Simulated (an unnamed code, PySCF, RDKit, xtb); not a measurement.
# C4H10O2: a search for the lowest isomer, part 2 of 2

Only the formula C4H10O2 is given. Aim: find the structure of lowest free energy at 298.15 K, then its properties.

xtb, the unnamed code and PySCF; isolated molecules. The steps go on from the part before.

## 11. c537a at CCSD(T)/def2-SVP

File input.yaml:

```yaml
crystal:
  periodic: [false, false, false]
  atoms:
    - {symbol: C, position_ang: [0.746080, -1.182014, -3.256437]}
    - {symbol: C, position_ang: [1.065674, -1.001356, -1.775161]}
    - {symbol: C, position_ang: [-0.166112, -0.794130, -0.874388]}
    - {symbol: C, position_ang: [-0.951945, 0.478815, -1.189815]}
    - {symbol: O, position_ang: [-1.093487, -1.863790, -1.012544]}
    - {symbol: O, position_ang: [0.352149, -0.757121, 0.447019]}
    - {symbol: H, position_ang: [0.340295, -0.254325, -3.708680]}
    - {symbol: H, position_ang: [1.651719, -1.460788, -3.830377]}
    - {symbol: H, position_ang: [-0.012393, -1.978389, -3.394691]}
    - {symbol: H, position_ang: [1.592490, -1.896759, -1.376903]}
    - {symbol: H, position_ang: [1.759476, -0.150522, -1.612400]}
    - {symbol: H, position_ang: [-1.817778, 0.556805, -0.501070]}
    - {symbol: H, position_ang: [-1.350077, 0.462839, -2.222217]}
    - {symbol: H, position_ang: [-0.306245, 1.367875, -1.061747]}
    - {symbol: H, position_ang: [-0.597328, -2.674767, -0.786227]}
    - {symbol: H, position_ang: [-0.414541, -0.606033, 1.032955]}
basis:
  gaussian:
    orbitals: def2-SVP
correlation:
  method: ccsd_t
  frozen_orbitals: {C: 1, H: 0, O: 1}
```

Launch:

```
$ dft run input.yaml --threads 2 --pin off --max-ram 4350MiB --events-out events.jsonl --progress --plain --runs-dir runs
```

Standard output, cut to the lines that bear on the results:

```text
Warning: RAYON_NUM_THREADS=2 ignored (pool sized by the plan → 2); use --threads N
Functional definition: HF
  name "HF"
[...]
1365 factors; integrals over basis functions are off by at most 1.3e-3 eV
[...]
mean field -8348.30375920 eV, -306.7945044669 hartree, gradient 1.6e-6 eV, S^2 0.000000; 0 other end points of the search recorded, 0 dependent functions left out
6 core orbitals not correlated: weight in the atoms' cores, before any rotation towards them, 1.000 or more for the frozen orbitals, at most 0.000 for the correlated occupied ones
reference -8348.30375920 eV, -306.7945044669 hartree; 19, 19 occupied and 109, 109 virtual orbitals, 1365 factors
second order -25.94977035 eV of doubles, -0.00000000 eV of singles
cycle   1  -26.86273320 eV  change   -9.1e-1 eV  update   1.0e-1
[...]
cycle   9  -27.62843310 eV  change    6.0e-7 eV  update   1.5e-5
perturbative correction -0.76206015 eV, -0.0280051939 hartree
Total energy: -8376.69425244 eV, -307.8378358500 hartree
```

Wall time 44 s (2 threads of Arm Neoverse V2, shared host); peak memory 1.1 GiB.

## 12. Putting it together

Energies in kcal/mol from c537b; G adds the thermal terms to the CCSD(T)/def2-SVP + MP2/def2-TZVPP - MP2/def2-SVP energy. The columns left of the relaxed level are at the tight-binding geometries.

| label | SMILES | spin | GFN2-xTB | HF/STO-3G | r2SCAN-D4/def2-SVP | PBE-D3(BJ)/def2-SVP | HF/def2-SVP | MP2/def2-SVP | CCSD(T)/def2-SVP + MP2/def2-TZVPP - MP2/def2-SVP | G | share at equilibrium | T1 |
| --- | --- | --- | --- | --- | --- | --- | --- | --- | --- | --- | --- | --- |
| c537b | CCC(C)(O)O | singlet | 0.0 | 0.0 | 0.0 | 0.0 | 0.0 | 0.0 | 0.0 | 0.0 | 61.2 % | 0.009 |
| c537a | CCC(C)(O)O | singlet | -0.3 | 0.0 | 0.2 | 0.1 | 0.2 | 0.1 | 0.2 | 0.3 | 38.5 % | 0.009 |
| c443a | CC(C)C(O)O | singlet | 1.8 | 2.7 | 3.6 | 2.9 | 3.1 | 3.3 | 3.3 | 3.7 | 0.1 % | 0.009 |
| c443b | CC(C)C(O)O | singlet | 2.1 | 3.5 | 3.5 | 3.0 | 3.4 | 3.5 | 3.3 | 3.8 | 0.1 % | 0.009 |

Lowest found: c537b, `CCC(C)(O)O`, a singlet of point group C1. Bond lengths: C1–C2 1.528 Å, C2–C3 1.541 Å, C3–C4 1.528 Å, C3–O5 1.420 Å, C3–O6 1.423 Å, C1–H7 1.108 Å, C1–H8 1.112 Å, C1–H9 1.107 Å, C2–H10 1.110 Å, C2–H11 1.109 Å, C4–H12 1.109 Å, C4–H13 1.107 Å, C4–H14 1.106 Å, O5–H15 0.977 Å, O6–H16 0.977 Å. Some angles: C1–C2–C3 113.7°, C2–C3–C4 112.2°, C2–C3–O5 111.7°, C2–C3–O6 105.8°, C4–C3–O5 105.8°, C4–C3–O6 111.0°, O5–C3–O6 110.3°, C1–C2–H10 109.8°, C1–C2–H11 110.6°, C3–C2–H10 107.8°.

```xyz
16

C    -2.8308   -2.1243    0.8390
C    -2.0755   -0.8229    0.5726
C    -1.4137   -0.7656   -0.8175
C    -0.6346    0.5313   -1.0330
O    -0.4740   -1.8148   -0.9958
O    -2.4745   -0.8865   -1.7579
H    -3.3155   -2.1115    1.8349
H    -2.1496   -3.0027    0.8288
H    -3.6127   -2.2867    0.0718
H    -2.7701    0.0388    0.6534
H    -1.2788   -0.6717    1.3297
H    -0.1636    0.5189   -2.0370
H     0.1726    0.6385   -0.2829
H    -1.3142    1.4014   -0.9644
H    -0.9669   -2.6452   -0.8483
H    -2.0504   -0.8885   -2.6375
```

## 13. Density, orbitals and dipole (PBE0/def2-SVPD)

File input.yaml:

```yaml
basis:
  gaussian:
    orbitals: def2-SVPD
crystal:
  periodic: [false, false, false]
  atoms:
    - {symbol: C, position_ang: [-2.830757, -2.124325, 0.838981]}
    - {symbol: C, position_ang: [-2.075493, -0.822886, 0.572634]}
    - {symbol: C, position_ang: [-1.413656, -0.765622, -0.817450]}
    - {symbol: C, position_ang: [-0.634627, 0.531324, -1.032989]}
    - {symbol: O, position_ang: [-0.473969, -1.814849, -0.995760]}
    - {symbol: O, position_ang: [-2.474478, -0.886493, -1.757876]}
    - {symbol: H, position_ang: [-3.315516, -2.111534, 1.834929]}
    - {symbol: H, position_ang: [-2.149576, -3.002686, 0.828768]}
    - {symbol: H, position_ang: [-3.612689, -2.286679, 0.071832]}
    - {symbol: H, position_ang: [-2.770132, 0.038767, 0.653399]}
    - {symbol: H, position_ang: [-1.278825, -0.671672, 1.329702]}
    - {symbol: H, position_ang: [-0.163587, 0.518914, -2.036950]}
    - {symbol: H, position_ang: [0.172631, 0.638529, -0.282863]}
    - {symbol: H, position_ang: [-1.314182, 1.401408, -0.964397]}
    - {symbol: H, position_ang: [-0.966907, -2.645167, -0.848322]}
    - {symbol: H, position_ang: [-2.050448, -0.888462, -2.637508]}
hamiltonian:
  xc: pbe0
output: {forces: true, orbitals: {seedname: orbitals}}
```

Launch:

```
$ dft run input.yaml --threads 2 --pin off --max-ram 4350MiB --events-out events.jsonl --progress --plain --runs-dir runs
```

Standard output, cut to the lines that bear on the results:

```text
Warning: RAYON_NUM_THREADS=2 ignored (pool sized by the plan → 2); use --threads N
Functional definition: PBE0
  name "PBE0"
[...]
1686 factors; their error is unknown
[...]
mean field -8390.63001429 eV, -308.3499656517 hartree, gradient 2.5e-5 eV, S^2 0.000000; 0 other end points of the search recorded, 0 dependent functions left out
[...]
reference -8390.63005306 eV, -308.3499670765 hartree; 25, 25 occupied and 181, 181 virtual orbitals, 1686 factors
[...]
Atom 11 at    -0.163587     0.518914    -2.036950 Å, force    -0.147708     0.014396     0.286133 eV/Å
Atom 12 at     0.172631     0.638529    -0.282863 Å, force    -0.248774    -0.066722    -0.194789 eV/Å
Atom 13 at    -1.314182     1.401408    -0.964397 Å, force     0.183944    -0.255320    -0.015723 eV/Å
Atom 14 at    -0.966907    -2.645167    -0.848322 Å, force     0.463414     0.486092    -0.134227 eV/Å
Atom 15 at    -2.050448    -0.888462    -2.637508 Å, force    -0.424701    -0.002154     0.524092 eV/Å
Dipole moment:    -0.024967     0.023266     0.050195 e Å
```

Wall time 9 s (2 threads of Arm Neoverse V2, shared host).

## 14. Frequencies after a tight-binding relaxation (GFN2-xTB)

File start.xyz:

```xyz
16
c537b
C     -2.830757    -2.124325     0.838981
C     -2.075493    -0.822886     0.572634
C     -1.413656    -0.765622    -0.817450
C     -0.634627     0.531324    -1.032989
O     -0.473969    -1.814849    -0.995760
O     -2.474478    -0.886493    -1.757876
H     -3.315516    -2.111534     1.834929
H     -2.149576    -3.002686     0.828768
H     -3.612689    -2.286679     0.071832
H     -2.770132     0.038767     0.653399
H     -1.278825    -0.671672     1.329702
H     -0.163587     0.518914    -2.036950
H      0.172631     0.638529    -0.282863
H     -1.314182     1.401408    -0.964397
H     -0.966907    -2.645167    -0.848322
H     -2.050448    -0.888462    -2.637508
```

Launch:

```
$ xtb start.xyz --gfn 2 --ohess tight
```

Standard output, cut to the lines that bear on the results:

```text
[...]
         ::                     SUMMARY                     ::
         :::::::::::::::::::::::::::::::::::::::::::::::::::::
         :: total energy             -21.802298264905 Eh    ::
         :: gradient norm              0.000111069403 Eh/a0 ::
         :: HOMO-LUMO gap             12.802831595399 eV    ::
         ::.................................................::
         :: SCC energy               -22.026479572877 Eh    ::
         :: -> isotropic ES            0.055194967350 Eh    ::
         :: -> anisotropic ES          0.001535726066 Eh    ::
         :: -> anisotropic XC          0.002826100191 Eh    ::
         :: -> dispersion             -0.008631147268 Eh    ::
         :: repulsion energy           0.224181307973 Eh    ::
         :: add. restraining           0.000000000000 Eh    ::
         :: total charge              -0.000000000000 e     ::
         :::::::::::::::::::::::::::::::::::::::::::::::::::::
[...]
          | TOTAL ENERGY              -21.802298264905 Eh   |
          | TOTAL ENTHALPY            -21.656160781245 Eh   |
          | TOTAL FREE ENERGY         -21.696102686577 Eh   |
          | GRADIENT NORM               0.000111086986 Eh/α |
[...]
```

## 15. Electronic excitations (TD-B3LYP/def2-SVPD)

An in-house driver calls PySCF's response routines at TD-B3LYP/def2-SVPD; it has no typed input.

Standard output:

```text
coarse grid: 12720 points
cycle   1  E = -308.4735094817  dE =  4.480e-01  |g| = 9.084e-01  |ddm| = 8.045e+00
cycle   2  E = -308.2618642605  dE =  2.116e-01  |g| = 1.396e+00  |ddm| = 2.963e+00
cycle   3  E = -308.6355822603  dE = -3.737e-01  |g| = 1.039e-01  |ddm| = 1.648e+00
cycle   4  E = -308.6375996916  dE = -2.017e-03  |g| = 3.994e-02  |ddm| = 2.787e-01
cycle   5  E = -308.6379872139  dE = -3.875e-04  |g| = 5.918e-03  |ddm| = 1.008e-01
cycle   6  E = -308.6379944518  dE = -7.238e-06  |g| = 1.751e-03  |ddm| = 1.856e-02
final grid: 120968 points
cycle   7  E = -308.7044958417  dE = -4.997e-05  |g| = 6.621e-03  |ddm| = 2.573e-01
cycle   8  E = -308.7044865733  dE =  9.268e-06  |g| = 9.358e-03  |ddm| = 4.824e-02
cycle   9  E = -308.7045062210  dE = -1.965e-05  |g| = 8.283e-04  |ddm| = 2.111e-02
cycle  10  E = -308.7045063456  dE = -1.247e-07  |g| = 2.493e-04  |ddm| = 1.278e-03
cycle  11  E = -308.7045063576  dE = -1.199e-08  |g| = 7.550e-05  |ddm| = 6.595e-04
cycle  12  E = -308.7045063586  dE = -9.851e-10  |g| = 2.843e-05  |ddm| = 1.666e-04
converged SCF energy = -308.7045063586

Static polarisability (au): isotropic 62.084, principal 57.460 60.088 68.703

Singlet excitations
state   eV       nm        f      main configurations
  1   6.9317    178.9   0.02877   H->L 0.97
  2   7.5649    163.9   0.00859   H->L+1 0.55, H-1->L 0.36
  3   7.8294    158.4   0.02435   H-1->L 0.59, H->L+1 0.38
  4   8.0469    154.1   0.00272   H->L+2 0.84, H-2->L 0.08
  5   8.1717    151.7   0.01333   H-2->L 0.89
  6   8.3399    148.7   0.01307   H->L+3 0.90
  7   8.5107    145.7   0.01107   H-1->L+1 0.88
  8   8.7349    141.9   0.00070   H-3->L 0.95

Triplet excitations (Tamm-Dancoff, eV): 6.7168 7.2802 7.7136
```

The roots found:

```
excited state  energy (eV)  strength
            1        6.932    0.0288
            2        7.565    0.0086
            3        7.829    0.0244
            4        8.047    0.0027
            5        8.172    0.0133
            6        8.340    0.0131
            7        8.511    0.0111
            8        8.735    0.0007
```

## 16. NMR shieldings (GIAO PBE0/pcSseg-1)

An in-house driver calls PySCF's response routines at GIAO PBE0/pcSseg-1; it has no typed input.

Standard output:

```text
coarse grid: 12720 points
cycle   1  E = -308.3187785893  dE =  5.085e-01  |g| = 8.671e-01  |ddm| = 3.249e+00
cycle   2  E = -308.2193141545  dE =  9.946e-02  |g| = 1.163e+00  |ddm| = 1.428e+00
cycle   3  E = -308.4589019886  dE = -2.396e-01  |g| = 7.743e-02  |ddm| = 8.622e-01
cycle   4  E = -308.4599747617  dE = -1.073e-03  |g| = 3.207e-02  |ddm| = 7.881e-02
cycle   5  E = -308.4602206569  dE = -2.459e-04  |g| = 4.716e-03  |ddm| = 2.940e-02
cycle   6  E = -308.4602251207  dE = -4.464e-06  |g| = 1.085e-03  |ddm| = 4.534e-03
final grid: 120968 points
cycle   7  E = -308.5171818487  dE = -3.419e-05  |g| = 1.176e-02  |ddm| = 2.701e-02
cycle   8  E = -308.5171580445  dE =  2.380e-05  |g| = 1.633e-02  |ddm| = 1.967e-02
cycle   9  E = -308.5172097547  dE = -5.171e-05  |g| = 8.400e-04  |ddm| = 1.117e-02
cycle  10  E = -308.5172098965  dE = -1.418e-07  |g| = 1.999e-04  |ddm| = 7.075e-04
cycle  11  E = -308.5172099054  dE = -8.811e-09  |g| = 3.631e-05  |ddm| = 1.802e-04
cycle  12  E = -308.5172099056  dE = -2.037e-10  |g| = 2.073e-05  |ddm| = 4.760e-05
converged SCF energy = -308.5172099056

GIAO shielding tensors (ppm)
atom      isotropic    diamagn.    paramagn.     s11        s22        s33       span
  0 C      175.311     244.467     -69.155    168.798    172.416    184.720     15.923
  1 C      147.283     249.256    -101.973    135.098    137.950    168.800     33.702
  2 C       86.416     246.155    -159.740     66.705     86.608    105.935     39.230
  3 C      151.576     247.904     -96.328    133.547    136.384    184.798     51.251
  4 O      223.943     391.199    -167.255    157.969    240.320    273.541    115.573
  5 O      210.244     389.524    -179.280    146.376    229.182    255.175    108.799
  6 H       30.066      26.029       4.037     25.497     27.202     37.499     12.002
  7 H       30.320      29.224       1.095     25.559     29.413     35.987     10.429
  8 H       29.629      26.949       2.680     24.524     28.872     35.492     10.968
  9 H       29.453      31.191      -1.738     24.958     29.280     34.120      9.162
 10 H       29.727      32.226      -2.499     24.986     29.727     34.469      9.483
 11 H       29.698      30.812      -1.114     26.465     27.521     35.107      8.642
 12 H       29.604      31.512      -1.908     25.942     27.460     35.411      9.468
 13 H       29.823      30.822      -0.999     26.333     27.860     35.275      8.942
 14 H       29.280      33.415      -4.135     20.851     28.338     38.651     17.801
 15 H       30.224      31.584      -1.361     23.763     26.998     39.910     16.147
```

Isotropic shieldings, averaged over atoms that the bond graph makes equivalent (absolute, not shifts):

| atoms | shielding (ppm) |
| --- | --- |
| C1 | 175.3 |
| C2 | 147.3 |
| C3 | 86.4 |
| C4 | 151.6 |
| O5, O6 | 217.1 |
| H7, H8, H9 | 30.00 |
| H10, H11 | 29.59 |
| H12, H13, H14 | 29.71 |
| H15, H16 | 29.75 |

## 17. The cation at the same geometry (PBE0/def2-SVPD)

File input.yaml:

```yaml
crystal:
  periodic: [false, false, false]
  atoms:
    - symbol: C
      position_ang: [-2.830757, -2.124325, 0.838981]
    - symbol: C
      position_ang: [-2.075493, -0.822886, 0.572634]
    - symbol: C
      position_ang: [-1.413656, -0.765622, -0.817450]
    - symbol: C
      position_ang: [-0.634627, 0.531324, -1.032989]
    - symbol: O
      position_ang: [-0.473969, -1.814849, -0.995760]
    - symbol: O
      position_ang: [-2.474478, -0.886493, -1.757876]
    - symbol: H
      position_ang: [-3.315516, -2.111534, 1.834929]
    - symbol: H
      position_ang: [-2.149576, -3.002686, 0.828768]
    - symbol: H
      position_ang: [-3.612689, -2.286679, 0.071832]
    - symbol: H
      position_ang: [-2.770132, 0.038767, 0.653399]
    - symbol: H
      position_ang: [-1.278825, -0.671672, 1.329702]
    - symbol: H
      position_ang: [-0.163587, 0.518914, -2.036950]
    - symbol: H
      position_ang: [0.172631, 0.638529, -0.282863]
    - symbol: H
      position_ang: [-1.314182, 1.401408, -0.964397]
    - symbol: H
      position_ang: [-0.966907, -2.645167, -0.848322]
    - symbol: H
      position_ang: [-2.050448, -0.888462, -2.637508]
basis:
  gaussian: {orbitals: def2-SVPD}
hamiltonian: {xc: pbe0}
total_charge: 1
magnetization: {spin_polarized: true, initial_magnetization: 1}
```

Launch:

```
$ dft run input.yaml --threads 2 --pin off --max-ram 4350MiB --events-out events.jsonl --progress --plain --runs-dir runs
```

Standard output, cut to the lines that bear on the results:

```text
Warning: RAYON_NUM_THREADS=2 ignored (pool sized by the plan → 2); use --threads N
[... 2 set-up lines as earlier in the session ...]
[...]
1686 factors; their error is unknown
[...]
mean field -8380.40412848 eV, -307.9741712798 hartree, gradient 5.3e-5 eV, S^2 0.755765; 6 other end points of the search recorded, 0 dependent functions left out
reference -8380.40416562 eV, -307.9741726446 hartree; 25, 24 occupied and 181, 182 virtual orbitals, 1686 factors
Total energy: -8380.40416562 eV, -307.9741726446 hartree
```

It took 21 s on 2 threads of Arm Neoverse V2, shared host; peak memory 0.75 GiB.

Difference from the parent: 10.23 eV.

## 18. The anion at the same geometry (PBE0/def2-SVPD)

File input.yaml:

```yaml
crystal:
  periodic: [false, false, false]
  atoms:
    - {symbol: C, position_ang: [-2.830757, -2.124325, 0.838981]}
    - {symbol: C, position_ang: [-2.075493, -0.822886, 0.572634]}
    - {symbol: C, position_ang: [-1.413656, -0.765622, -0.817450]}
    - {symbol: C, position_ang: [-0.634627, 0.531324, -1.032989]}
    - {symbol: O, position_ang: [-0.473969, -1.814849, -0.995760]}
    - {symbol: O, position_ang: [-2.474478, -0.886493, -1.757876]}
    - {symbol: H, position_ang: [-3.315516, -2.111534, 1.834929]}
    - {symbol: H, position_ang: [-2.149576, -3.002686, 0.828768]}
    - {symbol: H, position_ang: [-3.612689, -2.286679, 0.071832]}
    - {symbol: H, position_ang: [-2.770132, 0.038767, 0.653399]}
    - {symbol: H, position_ang: [-1.278825, -0.671672, 1.329702]}
    - {symbol: H, position_ang: [-0.163587, 0.518914, -2.036950]}
    - {symbol: H, position_ang: [0.172631, 0.638529, -0.282863]}
    - {symbol: H, position_ang: [-1.314182, 1.401408, -0.964397]}
    - {symbol: H, position_ang: [-0.966907, -2.645167, -0.848322]}
    - {symbol: H, position_ang: [-2.050448, -0.888462, -2.637508]}
basis:
  gaussian: {orbitals: def2-SVPD}
hamiltonian: {xc: pbe0}
total_charge: -1
magnetization: {spin_polarized: true, initial_magnetization: 1}
scf: {lower_state_search: "off"}
```

Launch:

```
$ dft run input.yaml --threads 2 --pin off --max-ram 4350MiB --events-out events.jsonl --progress --plain --runs-dir runs
```

Standard output, cut to the lines that bear on the results:

```text
Warning: RAYON_NUM_THREADS=2 ignored (pool sized by the plan → 2); use --threads N
[... 2 set-up lines as earlier in the session ...]
[...]
1686 factors; their error is unknown
[...]
mean field -8389.10172955 eV, -308.2938022236 hartree, gradient 6.0e-6 eV, S^2 0.750420; 0 other end points of the search recorded, 0 dependent functions left out
reference -8389.10176937 eV, -308.2938036868 hartree; 26, 25 occupied and 180, 181 virtual orbitals, 1686 factors
Total energy: -8389.10176937 eV, -308.2938036868 hartree
Checks for a lower state left out: stability, starts, cluster_reference, orbital_swaps, neighbouring_geometries, increment
```

Wall time 9.9 s (2 threads of Arm Neoverse V2, shared host); peak memory 0.69 GiB.

Parent less the species with the added electron: -1.53 eV. The extra electron isn't bound at this geometry, so the number measures the basis, not the molecule.

## 19. The triplet at the same geometry (PBE0/def2-SVPD)

Changes to input.yaml since step 18:

```diff
@@ -21,5 +21,3 @@
   gaussian: {orbitals: def2-SVPD}
-hamiltonian: {xc: pbe0}
-total_charge: -1
-magnetization: {spin_polarized: true, initial_magnetization: 1}
-scf: {lower_state_search: "off"}
+magnetization: {spin_polarized: true, initial_magnetization: 2}
+hamiltonian: {xc: {name: PBE0}}
```

Launch:

```
$ dft run input.yaml --threads 2 --pin off --max-ram 4350MiB --events-out events.jsonl --progress --plain --runs-dir runs
```

Standard output, cut to the lines that bear on the results:

```text
Warning: RAYON_NUM_THREADS=2 ignored (pool sized by the plan → 2); use --threads N
[... 2 set-up lines as earlier in the session ...]
[...]
1686 factors; their error is unknown
[...]
mean field -8383.53800227 eV, -308.0893390171 hartree, gradient 1.3e-5 eV, S^2 2.007274; 4 other end points of the search recorded, 0 dependent functions left out
reference -8383.53804704 eV, -308.0893406626 hartree; 26, 24 occupied and 180, 182 virtual orbitals, 1686 factors
Total energy: -8383.53804704 eV, -308.0893406626 hartree
```

Wall time 37 s (2 threads of Arm Neoverse V2, shared host); peak memory 1.1 GiB.

It lies 7.09 eV above the singlet.

## 20. Outcome

This closing draws on all 2 parts.

| quantity | value |
| --- | --- |
| lowest structure found | CCC(C)(O)O, singlet, C1 |
| next finalist | CCC(C)(O)O, singlet, 0.3 kcal/mol higher in G |
| share at equilibrium, among the finalists | 61.2 % |
| funnel | 72 starts, 70 minima at GFN2-xTB, 18 screening runs, 6 relaxed, 4 ranked |
| harmonic wavenumbers, lowest and highest (PBE-D3(BJ)/def2-SVP) | 104 and 3682 cm⁻¹ |
| rotational constants, same geometry | 0.1625, 0.08769, 0.08685 cm⁻¹ |
| dipole moment (PBE0/def2-SVPD) | 0.29 D |
| HOMO energy (PBE0/def2-SVPD) | -8.08 eV |
| LUMO energy (PBE0/def2-SVPD) | 0.41 eV |
| HOMO–LUMO gap (PBE0/def2-SVPD) | 8.49 eV |
| lowest excitation (TD-B3LYP/def2-SVPD) | 6.93 eV (f = 0.029) |
| lowest triplet excitation, same level, Tamm-Dancoff | 6.72 eV |
| vertical ionisation energy | 10.23 eV |
| vertical electron affinity | -1.53 eV (unbound: the value depends on the basis) |
| vertical triplet less singlet | +7.09 eV |

**Reading.** The search ends on `CCC(C)(O)O`. The next finalist is drawn with the same bonds. At 0.3 kcal/mol the two aren't resolved. GFN2-xTB, r2SCAN-D4/def2-SVP, PBE-D3(BJ)/def2-SVP, HF/def2-SVP and MP2/def2-SVP already put its bonding pattern lowest among the structures in one piece; HF/STO-3G favours the singlet CCO[C@H](C)O (c548a, not a finalist). 54 minima inside the window were never screened. Lowest found is not proven lowest: the search is finite, and each finalist counts with one conformer. Patterns outside the rules of the enumeration were met only by chance. The lowest isomer need not be the one that is made and kept in a bottle, which depends on barriers.
